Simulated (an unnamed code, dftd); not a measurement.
System: C2H6N, charge 0, doublet. C2H6N (SMILES C[N]C, doublet).
B3LYP-D3(BJ)/def2-TZVP minimum from the unnamed code:
```
N
C 1 1.4346
H 2 1.0897 1 110.60
H 2 1.1011 3 108.73 1 122.38
H 2 1.1011 3 108.73 4 115.23
C 1 1.4346 2 112.08 3 180.00
H 6 1.0897 1 110.60 2 -180.00
H 6 1.1011 7 108.73 1 -122.38
H 6 1.1011 7 108.73 8 -115.23
```
Charge 0, spin multiplicity 2.

Property: enthalpy of formation at 298 K (by atomisation, with harmonic B3LYP-D3(BJ) thermal terms and the atoms' measured values of the G2/97 table; no spin-orbit terms), in kcal/mol. Radicals and triplets start from unrestricted determinants; spin-orbit coupling is neglected. Cores are frozen in correlated methods. Rows without X2C or -DK are non-relativistic. CBS(X,Y): correlation extrapolated as X^-3, Hartree-Fock from the larger set. A bracket is a step between two methods taken in the basis named. The functionals are non-relativistic, so their misses hold any scalar relativity. Double hybrids freeze cores in their MP2 part. 'core' is core correlation in cc-pwCVTZ, 'X2C' scalar relativity in cc-pVTZ-DK, both at CCSD(T). Where a partner has so few electrons that a lower coupled-cluster level is exact, that level stands in.

| level | program | enthalpy of formation at 298 K (kcal/mol) | difference against the last row |
|---|---|---|---|
| HF/cc-pVTZ | unnamed code | 245.0 | 207.7 |
| PBE-D3(BJ)/def2-TZVPD | unnamed code + dftd3 | 17.5 | -19.8 |
| r2SCANh/def2-TZVPD | unnamed code | 39.2 | 1.9 |
| B2PLYP-D3(BJ)/def2-TZVPD | unnamed code + dftd3 | 43.2 | 5.9 |
| B2PLYP-D4/def2-TZVPD | unnamed code + dftd4 | 43.5 | 6.2 |
| B2GP-PLYP/def2-TZVPD | unnamed code | 48.9 | 11.6 |
| CCSD/cc-pVTZ | unnamed code | 67.8 | 30.5 |
| CCSD/cc-pVQZ | unnamed code | 57.1 | 19.8 |
| CCSD(T)/aug-cc-pVDZ | unnamed code | 90.2 | 52.9 |
| CCSD(T)/aug-cc-pVTZ | unnamed code | 54.4 | 17.1 |
| CCSD(T)/cc-pVTZ | unnamed code | 58.7 | 21.4 |
| CCSDT(Q)/cc-pVDZ | unnamed code | 97.4 | 60.1 |
| CCSD(T)/CBS(cc-pVTZ,cc-pVQZ) + [CCSDT(Q) - CCSD(T)]/cc-pVDZ + core + X2C | unnamed code | 37.3 | 0.0 |
